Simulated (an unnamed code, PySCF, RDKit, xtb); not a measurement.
**LiPNH: from the formula to a structure**

Given the formula LiPNH and nothing else, which arrangement of the atoms is the most stable in the gas at 298.15 K, and what are its properties?

The funnel: GFN2-xTB relaxations, single points with a density functional, relaxations at PBE0-D4/def2-TZVP, harmonic vibrations, and a last energy at a higher level. All values are calculated.

7 further runs of the same task are left out: 7 set aside as unsound or not needed.

## Step 1: Possible bonding patterns

All bonding patterns within simple valence rules are listed by program: one Lewis structure each, at most two rings and one unusual centre or charged pair. O–O, O–halogen and N–halogen bonds and N–N–N chains are not drawn. That gives 10 candidates.

```tsv
label	SMILES	spin
c022	[Li-]1[NH+]=[P]1	singlet
c066	[LiH-][P+]#N	singlet
c100	[Li-]1[N]=[P@H+]1	singlet
c155	[LiH-][N+]#P	singlet
c306	[Li][P@@H]#N	singlet
c516	[Li][N]=P	singlet
c530	[Li][P]=N	singlet
c750	[Li-]1[N]=[P@@H+]1	singlet
c774	[Li][NH+]=[P-]	singlet
c792	[Li][P@H]#N	singlet
```

Candidates are built by distance geometry, with a force field where one applies, in up to four conformers (letters a to d). 10 starts with atoms placed at random are added, to find patterns that the rules miss.

## Step 2: Search with GFN2-xTB

All 20 starts are relaxed the same way. One of them, c022a (enumerated, embedded by distance geometry and UFF), in full:

start.xyz reads:

```xyz
4
c022a
Li    -1.673747     0.287094    -0.056291
N      0.305622     0.132611    -0.293162
P     -0.350976    -1.336299     0.233546
H      1.149377     0.646085    -0.535161
```

The run is started by

```
$ xtb start.xyz --gfn 2 --opt
```

Output, shortened:

```text
* xtb version 6.7.1
[...]
          :  # basis functions                  19          :
[...]
          :  # electrons                        12          :
[...]
          :  Hamiltonian                  GFN2-xTB          :
[...]
          :  net charge                          0          :
          :  unpaired electrons                  0          :
[...]
   *** convergence criteria satisfied after 12 iterations ***
[...]
   *** GEOMETRY OPTIMIZATION CONVERGED AFTER 8 ITERATIONS ***
[...]
   *** convergence criteria satisfied after 3 iterations ***
[...]
         ::                     SUMMARY                     ::
         :::::::::::::::::::::::::::::::::::::::::::::::::::::
         :: total energy              -6.181000537728 Eh    ::
         :: gradient norm              0.000988403435 Eh/a0 ::
         :: HOMO-LUMO gap              0.672363099277 eV    ::
         ::.................................................::
         :: SCC energy                -6.230193175144 Eh    ::
         :: -> isotropic ES            0.043939450060 Eh    ::
         :: -> anisotropic ES         -0.001985680362 Eh    ::
         :: -> anisotropic XC          0.004557335420 Eh    ::
         :: -> dispersion             -0.001500201725 Eh    ::
         :: repulsion energy           0.049192637416 Eh    ::
         :: add. restraining           0.000000000000 Eh    ::
         :: total charge               0.000000000000 e     ::
         :::::::::::::::::::::::::::::::::::::::::::::::::::::
[...]
         6        2.0000           -0.2891573              -7.8684 (HOMO)
         7        0.0000           -0.2644484              -7.1960 (LUMO)
[...]
     #   Z          covCN         q      C6AA      α(0)
     1   3 Li       1.515     0.491    34.365    17.731
     2   7 N        2.426    -0.403    30.567     8.210
     3  15 P        1.706    -0.210   190.702    26.069
     4   1 H        0.896     0.122     1.604     1.982
[...]
     #   Z sym  total        # sym  WBO       # sym  WBO       # sym  WBO
 ---------------------------------------------------------------------------
     1   3 Li   0.920 --     3 P    0.584     2 N    0.335
     2   7 N    3.214 --     3 P    1.910     4 H    0.970     1 Li   0.335
     3  15 P    2.508 --     2 N    1.910     1 Li   0.584
     4   1 H    0.985 --     2 N    0.970
 ---------------------------------------------------------------------------
[...]
molecular dipole:
                 x           y           z       tot (Debye)
 q only:       -1.430       0.749      -0.055
   full:       -1.463       1.265      -0.209       4.944
molecular quadrupole (traceless):
[...]
          | TOTAL ENERGY               -6.181000537728 Eh   |
          | GRADIENT NORM               0.000988403435 Eh/α |
          | HOMO-LUMO GAP               0.672363099277 eV   |
           -------------------------------------------------
[...]
```

## Step 3: The minima found

20 of the 20 relaxations converged; 11 ended on a minimum already found. 9 distinct structures remain:

```tsv
label	start	SMILES after	spin	energy (kcal/mol)	note
c831	random	[LiH]1[N][P]1 ‡	singlet	0.0	
c155a	drawn	[LiH][N][P] ‡	singlet	1.3	
c066a	drawn and random	[LiH]1[N][P]1 ‡	singlet	1.4	bonds changed
c192	random	[Li][N]=P	singlet	11.3	
c604	random and drawn	[Li]1[N][PH]1 ‡	singlet	11.7	
c321	random	[Li]1[N][PH]1 ‡	singlet	11.7	
c774a	drawn	[Li]1[NH][P]1 ‡	singlet	12.7	bonds changed
c561	random and drawn	[Li][P]=N	singlet	25.1	
c792a	drawn	[Li][PH]#N	singlet	35.3
```

‡ marks the bonded skeleton alone, with all bonds drawn single: no Lewis structure was assigned that passes a check against the bond lengths.

## Step 4: Second filter: single points

A choice of the minima (the low ones first, few conformers of a pattern, up to a cap) and the lowest that fell apart get a single point at r2SCAN-D4/def2-SVP on the tight-binding geometry, and one at HF/STO-3G for comparison. The lowest singlets are also tried as triplets at the same geometry (label ending in t). The first, c831:

input.yaml reads:

```yaml
basis:
  gaussian:
    orbitals: def2-SVP
crystal:
  periodic: [false, false, false]
  atoms:
    - symbol: Li
      position_ang: [0.257786, -0.547270, -0.307829]
    - symbol: "N"
      position_ang: [-1.548520, 0.057899, 0.141230]
    - symbol: P
      position_ang: [-1.598617, 1.475858, 0.470541]
    - symbol: H
      position_ang: [1.228881, -1.471677, -0.688952]
hamiltonian:
  xc: {name: r2SCAN}
  dispersion: d4
scf:
  lower_state_search: "off"
```

The run is started by

```
$ dft run input.yaml --threads 1 --pin off --max-ram 2610MiB --events-out events.jsonl --progress --plain --runs-dir runs
```

Output, shortened:

```text
Warning: RAYON_NUM_THREADS=1 ignored (pool sized by the plan → 1); use --threads N
Functional definition: r2SCAN
  name "r2SCAN"
[...]
573 factors; their error is unknown
[...]
mean field -10991.29677315 eV, -403.9227062447 hartree, gradient 1.8e-6 eV, S^2 0.000000; 0 other end points of the search recorded, 0 dependent functions left out
reference -10991.29679677 eV, -403.9227071129 hartree; 13, 13 occupied and 33, 33 virtual orbitals, 573 factors
Total energy: -10991.31044941 eV, -403.9232088380 hartree
Checks for a lower state left out: stability, starts, cluster_reference, orbital_swaps, neighbouring_geometries, increment
```

It took 1.9 s on 1 thread of Intel Xeon Platinum 8488C (Sapphire Rapids), shared host.

Relative energies in kcal/mol, each column from its lowest structure that stays in one piece:

```tsv
label	SMILES	spin	GFN2-xTB	HF/STO-3G	r2SCAN-D4/def2-SVP
c774a	[Li]1[NH][P]1 ‡	singlet	12.7	0.0	0.0
c192	[Li][N]=P	singlet	11.3	37.1	7.2
c774at	[Li]1[NH][P]1 ‡	triplet	–	–	11.0
c321	[Li]1[N][PH]1 ‡	singlet	11.7	44.5	11.1
c604	[Li]1[N][PH]1 ‡	singlet	11.7	47.3	12.7
c561	[Li][P]=N	singlet	25.1	49.1	31.5
c066a	[LiH]1[N][P]1 ‡	singlet	1.4	28.4	33.5
c192t	[Li][N]=P	triplet	–	–	35.0
c155a	[LiH][N][P] ‡	singlet	1.3	16.9	36.3
c831	[LiH]1[N][P]1 ‡	singlet	0.0	22.0	43.0
c792a	[Li][PH]#N	singlet	35.3	88.8	48.9
```

‡ marks the bonded skeleton alone, with all bonds drawn single: no Lewis structure was assigned that passes a check against the bond lengths.

## Step 5: Refinement at PBE0-D4/def2-TZVP

5 candidates are relaxed at PBE0-D4/def2-TZVP (chosen among the lowest in one piece, with other spins of them). The first, c774a:

input.yaml reads:

```yaml
crystal:
  periodic: [false, false, false]
  atoms:
    - {symbol: Li, position_ang: [-0.533843, 1.501323, -0.453225]}
    - {symbol: N, position_ang: [-0.366726, -0.304453, 0.154792]}
    - {symbol: P, position_ang: [0.733138, -0.364479, -1.016757]}
    - {symbol: H, position_ang: [-0.461288, -1.192014, 0.650969]}
basis:
  gaussian:
    orbitals: def2-TZVP
hamiltonian:
  xc: {name: PBE0}
  dispersion: d4
scf:
  lower_state_search: off
relax:
  f_tol: 0.003
```

The run is started by

```
$ dft run input.yaml --threads 1 --pin off --max-ram 2610MiB --events-out events.jsonl --progress --plain --runs-dir runs
```

Output, shortened:

```text
Warning: RAYON_NUM_THREADS=1 ignored (pool sized by the plan → 1); use --threads N
[...]
Functional definition: PBE0
  name "PBE0"
[...]
610 factors; their error is unknown
[...]
mean field -10994.27368725 eV, -404.0321058199 hartree, gradient 3.0e-6 eV, S^2 0.000000; 0 other end points of the search recorded, 0 dependent functions left out
[...]
reference -10994.27371814 eV, -404.0321069552 hartree; 13, 13 occupied and 75, 75 virtual orbitals, 610 factors
relax step   1: F+E_penalty+E_count = -10994.32364776 eV  Δ(F+E_penalty+E_count) = +0.000e0 eV  max|allowed force component| = 6.951e-1 eV/Å  Δτ_max = 0.0000 Å  (17 SCF iters, accepted)
[...]
relax step   5: F+E_penalty+E_count = -10994.38206207 eV  Δ(F+E_penalty+E_count) = -1.952e-3 eV  max|allowed force component| = 5.489e-3 eV/Å  Δτ_max = 0.0120 Å  (22 SCF iters, accepted)
[...]
relax step   6: F+E_penalty+E_count = -10994.38206300 eV  Δ(F+E_penalty+E_count) = -9.273e-7 eV  max|allowed force component| = 3.293e-4 eV/Å  Δτ_max = 0.0003 Å  (12 SCF iters, accepted)
Total energy: -10994.38209367 eV, -404.0360896824 hartree
Atom 0 at    -0.533835     1.418305    -0.417927 Å, force     0.000077    -0.000020    -0.000082 eV/Å
Atom 1 at    -0.355289    -0.286850     0.136612 Å, force    -0.000088    -0.000329     0.000263 eV/Å
Atom 2 at     0.755139    -0.347587    -1.048096 Å, force     0.000012     0.000142    -0.000078 eV/Å
Atom 3 at    -0.494733    -1.143491     0.665191 Å, force    -0.000001     0.000208    -0.000103 eV/Å
Dipole moment:    -0.504514     0.666373     0.257559 e Å
Checks for a lower state left out: stability, starts, cluster_reference, orbital_swaps, neighbouring_geometries, increment
```

Run time: 6.3 s. Hardware: 1 thread of Intel Xeon Platinum 8488C (Sapphire Rapids), shared host.

Energy change by step (eV): 0.0000, -0.0407, -0.0565, -0.0490, -0.0584, -0.0584.

After the run. Bond lengths: Li1–N2 1.802 Å, Li1–P3 2.275 Å, N2–P3 1.625 Å, N2–H4 1.016 Å. Angles: Li1–N2–P3 83.0°, N2–Li1–P3 45.1°, Li1–P3–N2 51.8°, Li1–N2–H4 160.8°, P3–N2–H4 116.2°.

## Step 6: After refinement

```tsv
label	spin	r2SCAN-D4/def2-SVP (kcal/mol)	PBE0-D4/def2-TZVP, relaxed (kcal/mol)	time	note
c774a	singlet	0.0	0.0	6.3 s	
c321	singlet	11.1	7.9	9.9 s	same minimum as c192
c604	singlet	12.7	7.9	11 s	same minimum as c192
c192	singlet	7.2	7.9	6 s	
c774at	triplet	11.0	8.3	15 s
```

c774a: Bond lengths: Li1–N2 1.802 Å, Li1–P3 2.275 Å, N2–P3 1.625 Å, N2–H4 1.016 Å. Angles: Li1–N2–P3 83.0°, N2–Li1–P3 45.1°, Li1–P3–N2 51.8°, Li1–N2–H4 160.8°, P3–N2–H4 116.2°.

c321: Bond lengths: Li1–N2 1.724 Å, N2–P3 1.536 Å, P3–H4 1.485 Å. Angles: Li1–N2–P3 172.0°, N2–P3–H4 106.3°.

c604: Bond lengths: Li1–N2 1.724 Å, N2–P3 1.536 Å, P3–H4 1.485 Å. Angles: Li1–N2–P3 172.0°, N2–P3–H4 106.3°.

c192: Bond lengths: Li1–N2 1.724 Å, N2–P3 1.536 Å, P3–H4 1.484 Å. Angles: Li1–N2–P3 172.2°, N2–P3–H4 106.3°.

## Step 7: Harmonic analysis of the finalists

The lowest few in one piece go on as finalists. Harmonic vibrations at PBE0-D4/def2-TZVP test each finalist and give the zero-point energy and the thermal terms. The first, c774a:

input.yaml reads:

```yaml
crystal:
  periodic: [false, false, false]
  atoms:
    - {symbol: Li, position_ang: [-0.533835, 1.418305, -0.417927]}
    - {symbol: "N", position_ang: [-0.355289, -0.286850, 0.136612]}
    - {symbol: P, position_ang: [0.755139, -0.347587, -1.048096]}
    - {symbol: H, position_ang: [-0.494733, -1.143491, 0.665191]}
basis:
  gaussian:
    orbitals: def2-TZVP
hamiltonian:
  xc: pbe0
  dispersion: d4
scf:
  lower_state_search: off
phonons: {}
```

The run is started by

```
$ dft run input.yaml --threads 1 --pin off --max-ram 2610MiB --events-out events.jsonl --progress --plain --runs-dir runs
```

Output, shortened:

```text
Warning: RAYON_NUM_THREADS=1 ignored (pool sized by the plan → 1); use --threads N
[... 2 set-up lines as earlier in the session ...]
[...]
610 factors; their error is unknown
[...]
mean field -10994.33180805 eV, -404.0342417201 hartree, gradient 4.9e-6 eV, S^2 0.000000; 0 other end points of the search recorded, 0 dependent functions left out
[...]
reference -10994.33183872 eV, -404.0342428472 hartree; 13, 13 occupied and 75, 75 virtual orbitals, 610 factors
[...]
610 factors; their error is unknown
mean field -10994.33180231 eV, -404.0342415092 hartree, gradient 1.8e-6 eV, S^2 0.000000; 0 other end points of the search recorded, 0 dependent functions left out
[...]
reference -10994.33183297 eV, -404.0342426360 hartree; 13, 13 occupied and 75, 75 virtual orbitals, 610 factors
[...]
610 factors; their error is unknown
[...]
610 factors; their error is unknown
[...]
mean field -10994.33175415 eV, -404.0342397392 hartree, gradient 7.2e-7 eV, S^2 0.000000; 0 other end points of the search recorded, 0 dependent functions left out
[...]
reference -10994.33178481 eV, -404.0342408659 hartree; 13, 13 occupied and 75, 75 virtual orbitals, 610 factors
Total energy: -10994.38208335 eV, -404.0360893031 hartree
Atom 0 at    -0.533835     1.418305    -0.417927 Å, force     0.000181    -0.000156    -0.000129 eV/Å
Atom 1 at    -0.355289    -0.286850     0.136612 Å, force    -0.000289    -0.000316     0.000454 eV/Å
Atom 2 at     0.755139    -0.347587    -1.048096 Å, force     0.000107     0.000271    -0.000236 eV/Å
Atom 3 at    -0.494733    -1.143491     0.665191 Å, force     0.000001     0.000201    -0.000090 eV/Å
Dipole moment:    -0.504517     0.666375     0.257557 e Å
Vibrations: 432.89 670.98 683.44 995.84 1068.83 3484.38 cm⁻¹, zero-point energy 0.454797 eV
Checks for a lower state left out: stability, starts, cluster_reference, orbital_swaps, neighbouring_geometries, increment
```

Wall time 14 s (1 thread of Intel Xeon Platinum 8488C (Sapphire Rapids), shared host).

## Step 8: Thermal terms of the finalists

At 298.15 K and 1 atm, ideal gas, rigid rotor and harmonic oscillator:

```tsv
label	SMILES	spin	point group	lowest mode (cm⁻¹)	zero-point (kcal/mol)	G − E (kcal/mol)
c774a	[Li]1[NH][P]1 ‡	singlet	Cs	433	10.5	-5.1
c192	[Li][N]=P	singlet	Cs	127	7.5	-8.5
c774at	[Li]1[NH][P]1 ‡	triplet	Cs	99	9.2	-7.8
```

‡ marks the bonded skeleton alone, with all bonds drawn single: no Lewis structure was assigned that passes a check against the bond lengths.

## Step 9: The final energy

Single points at CCSD(T)/def2-TZVPP on the refined geometries decide the order.

c774a, CCSD(T)/def2-TZVPP:

input.yaml reads:

```yaml
crystal:
  periodic: [false, false, false]
  atoms:
    - symbol: Li
      position_ang: [-0.533835, 1.418305, -0.417927]
    - symbol: N
      position_ang: [-0.355289, -0.286850, 0.136612]
    - symbol: P
      position_ang: [0.755139, -0.347587, -1.048096]
    - symbol: H
      position_ang: [-0.494733, -1.143491, 0.665191]
basis:
  gaussian:
    orbitals: def2-TZVPP
correlation:
  method: ccsd_t
  frozen_orbitals: {Li: 0, H: 0, P: 5, "N": 1}
```

The run is started by

```
$ dft run input.yaml --threads 1 --pin off --max-ram 2610MiB --events-out events.jsonl --progress --plain --runs-dir runs
```

Output, shortened:

```text
Warning: RAYON_NUM_THREADS=1 ignored (pool sized by the plan → 1); use --threads N
Functional definition: HF
  name "HF"
[...]
672 factors; integrals over basis functions are off by at most 1.0e-3 eV
[...]
mean field -10972.71102323 eV, -403.2396925330 hartree, gradient 2.8e-6 eV, S^2 0.000000; 1 other end points of the search recorded, 0 dependent functions left out; unrestricted orbitals would lower it
determinant -10972.71102323 eV, -403.2396925330 hartree, with singles and doubles -10983.96346623 eV, -403.6532121863 hartree
determinant -10969.54023521 eV, -403.1231682227 hartree, with singles and doubles -10980.80478530 eV, -403.5371328031 hartree
6 core orbitals not correlated: weight in the atoms' cores, before any rotation towards them, 1.000 or more for the frozen orbitals, at most 0.000 for the correlated occupied ones
reference -10972.71102323 eV, -403.2396925330 hartree; 7, 7 occupied and 93, 93 virtual orbitals, 672 factors
second order -10.60248074 eV of doubles, -0.00000000 eV of singles
cycle   1  -11.15092647 eV  change   -5.5e-1 eV  update   2.1e-2
[...]
cycle   9  -11.17385212 eV  change   -2.7e-6 eV  update   7.3e-6
perturbative correction -0.53641593 eV, -0.0197129219 hartree
Total energy: -10984.42129128 eV, -403.6700369463 hartree
```

Wall time 4.2 s (1 thread of Intel Xeon Platinum 8488C (Sapphire Rapids), shared host).

## Step 10: c192 at CCSD(T)/def2-TZVPP

input.yaml reads:

```yaml
crystal:
  periodic: [false, false, false]
  atoms:
    - {symbol: Li, position_ang: [-0.382426, -2.150225, 0.338693]}
    - {symbol: "N", position_ang: [-0.019561, -0.488855, 0.622695]}
    - {symbol: P, position_ang: [0.399748, 0.925678, 1.049090]}
    - {symbol: H, position_ang: [-0.117931, 1.845233, 0.005013]}
basis:
  gaussian:
    orbitals: def2-TZVPP
correlation:
  method: ccsd_t
  frozen_orbitals: {Li: 0, H: 0, P: 5, "N": 1}
```

The run is started by

```
$ dft run input.yaml --threads 1 --pin off --max-ram 2610MiB --events-out events.jsonl --progress --plain --runs-dir runs
```

Output, shortened:

```text
Warning: RAYON_NUM_THREADS=1 ignored (pool sized by the plan → 1); use --threads N
[... 2 set-up lines as earlier in the session ...]
[...]
669 factors; integrals over basis functions are off by at most 7.7e-4 eV
[...]
mean field -10972.41253542 eV, -403.2287233082 hartree, gradient 2.3e-6 eV, S^2 0.000000; 2 other end points of the search recorded, 0 dependent functions left out; unrestricted orbitals would lower it
6 core orbitals not correlated: weight in the atoms' cores, before any rotation towards them, 1.000 or more for the frozen orbitals, at most 0.000 for the correlated occupied ones
reference -10972.41253542 eV, -403.2287233082 hartree; 7, 7 occupied and 93, 93 virtual orbitals, 669 factors
second order -10.65745074 eV of doubles, -0.00000000 eV of singles
cycle   1  -10.70706198 eV  change   -5.0e-2 eV  update   9.8e-2
[...]
cycle  10  -11.16643067 eV  change    1.5e-5 eV  update   1.6e-5
perturbative correction -0.54807278 eV, -0.0201413033 hartree
Total energy: -10984.12703887 eV, -403.6592233696 hartree
```

It took 5.1 s on 1 thread of Intel Xeon Platinum 8488C (Sapphire Rapids), shared host; peak memory 0.38 GiB.

For c774a, c192 the log finds that unrestricted Hartree-Fock orbitals lie lower, a sign to watch the closed-shell reference there.

## Step 11: Putting it together

Energies in kcal/mol from c774a; G adds the thermal terms to the CCSD(T)/def2-TZVPP energy. The columns left of the relaxed level are at the tight-binding geometries.

```tsv
label	SMILES	spin	r2SCAN-D4/def2-SVP	PBE0-D4/def2-TZVP	HF/def2-TZVPP	MP2/def2-TZVPP	CCSD(T)/def2-TZVPP	G	share at equilibrium	T1
c774a	[Li]1[NH][P]1 ‡	singlet	0.0	0.0	0.0	0.0	0.0	0.0	99.7 %	0.016
c192	[Li][N]=P	singlet	7.2	7.9	6.9	5.6	6.8	3.4	0.3 %	0.017
c774at	[Li]1[NH][P]1 ‡	triplet	11.0	8.3	-4.1	12.5	12.4	9.7	< 0.1 %	0.021
```

‡ marks the bonded skeleton alone, with all bonds drawn single: no Lewis structure was assigned that passes a check against the bond lengths.

Lowest found: c774a, `[Li]1[NH][P]1` ‡, a singlet of point group Cs. Bond lengths: Li1–N2 1.802 Å, Li1–P3 2.275 Å, N2–P3 1.625 Å, N2–H4 1.016 Å. Angles: Li1–N2–P3 83.0°, N2–Li1–P3 45.1°, Li1–P3–N2 51.8°, Li1–N2–H4 160.8°, P3–N2–H4 116.2°.

```xyz
4

Li   -0.5338    1.4183   -0.4179
N    -0.3553   -0.2868    0.1366
P     0.7551   -0.3476   -1.0481
H    -0.4947   -1.1435    0.6652
```

‡ marks the bonded skeleton alone, with all bonds drawn single: no Lewis structure was assigned that passes a check against the bond lengths.

## Step 12: Density, orbitals and dipole (PBE0/def2-TZVPD)

input.yaml reads:

```yaml
crystal:
  periodic: [false, false, false]
  atoms:
    - symbol: Li
      position_ang: [-0.533835, 1.418305, -0.417927]
    - symbol: "N"
      position_ang: [-0.355289, -0.286850, 0.136612]
    - symbol: P
      position_ang: [0.755139, -0.347587, -1.048096]
    - symbol: H
      position_ang: [-0.494733, -1.143491, 0.665191]
basis:
  gaussian:
    orbitals: def2-TZVPD
total_charge: 0
hamiltonian:
  xc: pbe0
output: {forces: true, orbitals: {seedname: orbitals}}
```

The run is started by

```
$ dft run input.yaml --threads 1 --pin off --max-ram 2610MiB --events-out events.jsonl --progress --plain --runs-dir runs
```

Output, shortened:

```text
Warning: RAYON_NUM_THREADS=1 ignored (pool sized by the plan → 1); use --threads N
[... 2 set-up lines as earlier in the session ...]
[...]
687 factors; their error is unknown
[...]
mean field -10994.35537154 eV, -404.0351076625 hartree, gradient 3.4e-5 eV, S^2 0.000000; 0 other end points of the search recorded, 0 dependent functions left out
[...]
reference -10994.35541067 eV, -404.0351091002 hartree; 13, 13 occupied and 93, 93 virtual orbitals, 687 factors
Total energy: -10994.35541067 eV, -404.0351091002 hartree
Atom 0 at    -0.533835     1.418305    -0.417927 Å, force    -0.006050     0.019238    -0.001854 eV/Å
Atom 1 at    -0.355289    -0.286850     0.136612 Å, force     0.000380    -0.008328     0.003246 eV/Å
Atom 2 at     0.755139    -0.347587    -1.048096 Å, force     0.004907    -0.007488    -0.002062 eV/Å
Atom 3 at    -0.494733    -1.143491     0.665191 Å, force     0.000764    -0.003421     0.000670 eV/Å
Dipole moment:    -0.506564     0.669912     0.258236 e Å
```

Run time: 1.6 s. Hardware: 1 thread of Intel Xeon Platinum 8488C (Sapphire Rapids), shared host.

(Part 1 of 2 ends here.)
